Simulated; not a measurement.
**What a trial cell of LiMg relaxes into**

Theory: DFT PBE, scalar-relativistic, plane waves, PAW. Cutoff 420 eV, Γ-centred k mesh, Gaussian smearing, no spin polarisation in the final step.

The start puts LiMg on the sites of a reported CaSi cell (Cmcm, No. 63), with Li in place of Ca, Mg in place of Si, at a guessed volume.

```
CELL_PARAMETERS angstrom
2.21325 -5.20523 0.00000
2.21325 5.20523 0.00000
0.00000 0.00000 3.77072
ATOMIC_POSITIONS crystal
Li 0.64000 0.36000 0.25000
Li 0.36000 0.64000 0.75000
Mg 0.93000 0.07000 0.25000
Mg 0.07000 0.93000 0.75000
```

Cell and atoms relax at zero pressure; the relaxation can't lower the symmetry of the start. After a coarse first stage the cell is made exact in the group found at 0.06 Å.

Energies over the elements count from the elements' standard structures at the same level, with no empirical corrections.

**Question.** Describe the relaxed structure.

**Answer.** It keeps Cmcm (No. 63). Conventional cell: a = 5.057 Å, b = 10.621 Å, c = 3.121 Å. 

```
Li Mg
1.0
     2.52849   -5.31072    0.00000
     2.52849    5.31072    0.00000
     0.00000    0.00000    3.12065
Li Mg
2 2
Direct
  0.60859 0.39141 0.75000
  0.39141 0.60859 0.25000
  0.87248 0.12752 0.75000
  0.12752 0.87248 0.25000
```

**Question.** What are its volume, energy, density and gap?

**Answer.** The volume per atom is 20.95 Å³. The density is 1.24 g/cm³, the energy over the elements is 0.03 eV/atom and the gap on the 10×10×14 mesh is 0 eV (a metal).

The final run used a 10×10×14 mesh on its 4-atom cell and 0.10 eV smearing. The k mesh leaves about 4 meV/atom of noise in metals. Symmetry constrained the relaxation, so the result can be a saddle point.

Cost: 4 runs of about 0.95 core-minutes in all, on Intel Xeon 6975P-C (Granite Rapids) (shared hosts).